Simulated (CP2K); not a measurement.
# GFN0-xTB run of AlH2Cl (SMILES [AlH2][Cl])

Aim: the energy change on altering one bond length of AlH2Cl at GFN0-xTB, from 2 runs. 

The calculation is run with CP2K 2026.2.

3 further runs of the same task are left out: 1 that didn't finish, 2 set aside as unsound or not needed.

### 1 The structure to begin with

AlH2Cl has 4 atoms, charge 0, and is taken as a singlet. SMILES: `[AlH2][Cl]`. Geometry: a GFN2-xTB relaxation, a rough one for these elements and not checked as a minimum.

Bond lengths: Al1–Cl2 2.014 Å, Al1–H3 1.537 Å, Al1–H4 1.537 Å. Angles: Cl2–Al1–H3 121.9°, Cl2–Al1–H4 121.9°, H3–Al1–H4 116.2°.

### 2 Energy and gradient at GFN0-xTB

The input, mol.inp:

```
&GLOBAL
  PROJECT_NAME mol
  RUN_TYPE ENERGY_FORCE
  PRINT_LEVEL MEDIUM
&END GLOBAL

&FORCE_EVAL
  METHOD QUICKSTEP
  &DFT
    ! Quickstep
    &QS
      METHOD XTB
      EPS_DEFAULT 1.0E-10
      &XTB
        GFN_TYPE 0
        CHECK_ATOMIC_CHARGES F
      &END XTB
    &END QS
    ! no periodic images
    &POISSON
      PERIODIC NONE
      POISSON_SOLVER ANALYTIC
    &END POISSON
    ! self-consistent field
    &SCF
      SCF_GUESS ATOMIC
      EPS_SCF 1.0E-06
      MAX_SCF 150
      ADDED_MOS 8
      &DIAGONALIZATION
        ALGORITHM STANDARD
      &END DIAGONALIZATION
      &MIXING
        METHOD DIRECT_P_MIXING
        ALPHA 0.4
      &END MIXING
      &SMEAR ON
        METHOD FERMI_DIRAC
        ELECTRONIC_TEMPERATURE [K] 300
      &END SMEAR
    &END SCF
    &PRINT
      &MOMENTS
        PERIODIC F
        REFERENCE COM
        MAX_MOMENT 1
      &END MOMENTS
      &MO ON
        ENERGIES T
        OCCUPATION_NUMBERS T
        NDIGITS 6
        &EACH
          QS_SCF 0
        &END EACH
        ADD_LAST NUMERIC
      &END MO
      &HIRSHFELD OFF
      &END HIRSHFELD
    &END PRINT
  &END DFT
  &SUBSYS
    ! vacuum box
    &CELL
      ABC 10.6 9.9 10.7
      PERIODIC NONE
    &END CELL
    &COORD
      Al    -0.062930     0.006580    -0.073510
      Cl     1.246110    -0.130950     1.450370
      H     -1.312710    -0.885250    -0.154210
      H      0.129540     1.009620    -1.222650
    &END COORD
    &TOPOLOGY
      &CENTER_COORDINATES
      &END CENTER_COORDINATES
    &END TOPOLOGY
  &END SUBSYS
  &PRINT
    &FORCES ON
    &END FORCES
  &END PRINT
&END FORCE_EVAL
```

Run with:

```bash
$ OMP_NUM_THREADS=1 cp2k.psmp -i mol.inp -o mol.out
```

Output:

```text
CP2K| version string:                                       CP2K version 2026.2
[...]
 GLOBAL| Method name                                                        CP2K
[...]
 GLOBAL| Run type                                                   ENERGY_FORCE
[...]
                             - Atoms:                                          4
[...]
                             - Spherical basis functions:                     22
[...]
 Number of electrons:                                                         12
[...]
  Fermi energy:                                                -0.27003388130361
[...]
 TB_DIPOLE| Moment [Debye]         -0.64357767       0.06758309      -0.75084540
 TB_DIPOLE| Derivative [a.u.]       0.00000000       0.00000000       0.00000000
[...]
 ENERGY| Total FORCE_EVAL ( QS ) energy [hartree]             -6.827923116706995
 FORCES| Atomic forces [hartree/bohr]
 FORCES|   Atom     x               y               z               |f|
 FORCES|      1 -2.58163513E-03  2.67698125E-04 -2.98578954E-03   3.95619027E-03
 FORCES|      2  5.58120753E-03 -5.85210233E-04  6.49042718E-03   8.58009286E-03
 FORCES|      3  1.12992879E-03  3.61406878E-03 -3.70087647E-03   5.29478223E-03
 FORCES|      4 -4.12950119E-03 -3.29655667E-03  1.96238831E-04   5.28758694E-03
 FORCES| Sum     7.80625564E-18 -7.37257477E-18  1.26038503E-17
 FORCES| Total atomic force                                       1.65574614E-17
[...]
```

It took 0.92 s on 1 thread of Intel Xeon 6975P-C (Granite Rapids), shared host; peak memory 0.19 GiB.

### 3 The distorted shape

The input, job.inp:

```
&GLOBAL
 PROJECT_NAME job
 RUN_TYPE ENERGY_FORCE
 PRINT_LEVEL MEDIUM
&END GLOBAL

&FORCE_EVAL
 METHOD Quickstep
 &DFT
  &QS
   METHOD XTB
   EPS_DEFAULT 1.0E-10
   &XTB
    GFN_TYPE 0
    CHECK_ATOMIC_CHARGES F
   &END XTB
  &END QS
  &POISSON
   PERIODIC NONE
   POISSON_SOLVER ANALYTIC
  &END POISSON
  &SCF
   SCF_GUESS ATOMIC
   EPS_SCF 1.0E-06
   MAX_SCF 150
   ADDED_MOS 8
   &DIAGONALIZATION
    ALGORITHM STANDARD
   &END DIAGONALIZATION
   &MIXING
    METHOD DIRECT_P_MIXING
    ALPHA 0.4
   &END MIXING
   &SMEAR ON
    METHOD FERMI_DIRAC
    ELECTRONIC_TEMPERATURE [K] 300
   &END SMEAR
  &END SCF
  # extra output
  &PRINT
   &MOMENTS
    PERIODIC F
    REFERENCE COM
    MAX_MOMENT 1
   &END MOMENTS
   &MO ON
    ENERGIES T
    OCCUPATION_NUMBERS T
    NDIGITS 6
    &EACH
     QS_SCF 0
    &END EACH
    ADD_LAST NUMERIC
   &END MO
   &HIRSHFELD OFF
   &END HIRSHFELD
  &END PRINT
 &END DFT
 # atoms, cell and kinds
 &SUBSYS
  &CELL
   ABC 10.6 10 10.8
   PERIODIC NONE
  &END CELL
  &COORD
   Al    -0.082182    -0.093750     0.041433
   Cl     1.226858    -0.231280     1.565313
   H     -1.331962    -0.985580    -0.039267
   H      0.129540     1.009620    -1.222650
  &END COORD
  &TOPOLOGY
   &CENTER_COORDINATES
   &END CENTER_COORDINATES
  &END TOPOLOGY
 &END SUBSYS
 # extra output
 &PRINT
  &FORCES ON
  &END FORCES
 &END PRINT
&END FORCE_EVAL
```

Run with:

```bash
$ OMP_NUM_THREADS=1 cp2k.psmp -i job.inp -o job.out
```

Output:

```text
CP2K| version string:                                       CP2K version 2026.2
[...]
 GLOBAL| Method name                                                        CP2K
[...]
 GLOBAL| Run type                                                   ENERGY_FORCE
[...]
                             - Atoms:                                          4
[...]
                             - Spherical basis functions:                     22
[...]
 Number of electrons:                                                         12
[...]
  Fermi energy:                                                -0.27996040795174
[...]
 TB_DIPOLE| Moment [Debye]         -0.63242153      -0.25847968      -0.30182976
 TB_DIPOLE| Derivative [a.u.]       0.00000000       0.00000000       0.00000000
[...]
 ENERGY| Total FORCE_EVAL ( QS ) energy [hartree]             -6.823692034282093
 FORCES| Atomic forces [hartree/bohr]
 FORCES|   Atom     x               y               z               |f|
 FORCES|      1  6.90675438E-05  1.17143135E-02 -1.56353140E-02   1.95369638E-02
 FORCES|      2  4.81904196E-03  1.66057733E-04  4.70227624E-03   6.73514234E-03
 FORCES|      3  1.64861425E-03  4.82210194E-03 -4.79186997E-03   6.99518505E-03
 FORCES|      4 -6.53672375E-03 -1.67024731E-02  1.57249077E-02   2.38531777E-02
 FORCES| Sum     7.80625564E-18 -6.93889390E-18 -1.73472348E-17
 FORCES| Total atomic force                                       2.02487637E-17
[...]
```

Run time: 0.88 s. Hardware: 1 thread of Intel Xeon 6975P-C (Granite Rapids), shared host; peak memory 0.19 GiB.

### 4 Outcome

At GFN0-xTB:

```
                                                          quantity         value
                                         first shape: total energy   -6.82792 Eh
            first shape: dipole moment (from atomic charges alone)        0.99 D
                                          first shape: HOMO energy     -12.36 eV
                                          first shape: LUMO energy      -6.43 eV
                                        first shape: HOMO–LUMO gap       5.93 eV
                                    first shape: dispersion energy  -1.40 kJ/mol
                             first shape: largest force on an atom    0.441 eV/Å
                                     distorted shape: total energy   -6.82369 Eh
        distorted shape: dipole moment (from atomic charges alone)        0.75 D
                                      distorted shape: HOMO energy     -12.37 eV
                                      distorted shape: LUMO energy      -6.70 eV
                                    distorted shape: HOMO–LUMO gap       5.67 eV
                                distorted shape: dispersion energy  -1.39 kJ/mol
                         distorted shape: largest force on an atom    1.227 eV/Å
energy change with the Al1–H4 bond stretched from 1.537 to 1.691 Å      0.115 eV
```

With the Al1–H4 bond stretched from 1.537 to 1.691 Å the energy rises by 0.12 eV (11.1 kJ/mol). The first shape isn't relaxed at this level, so the change isn't measured from a minimum. The largest force (first shape) is 0.44 eV/Å: the shape isn't a stationary point for this species at this level. The dipole (first shape) comes from point charges on the atoms alone, without atomic dipoles, so it is partial. The dipole (distorted shape) comes from point charges on the atoms alone, without atomic dipoles, so it is partial.
